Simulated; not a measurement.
Rock-salt TiN: LO phonon frequency at X by level of theory

No measured value is used here.

```json
[
 {"level (code)": "LDA", "value (cm⁻¹)": "579", "cell (Å³/atom)": "9.08"},
 {"level (code)": "PBE", "value (cm⁻¹)": "543", "cell (Å³/atom)": "9.58"},
 {"level (code)": "PBEsol", "value (cm⁻¹)": "564", "cell (Å³/atom)": "9.29"},
 {"level (code)": "r²SCAN", "value (cm⁻¹)": "565", "cell (Å³/atom)": "9.48"}
]
```

Each level is taken at its own relaxed cell. Cutoffs differ between the levels. The program's density-functional and Hartree–Fock values are scalar-relativistic unless marked +SOC, with PAW data made under PBE.

The program is a code for electronic structure.
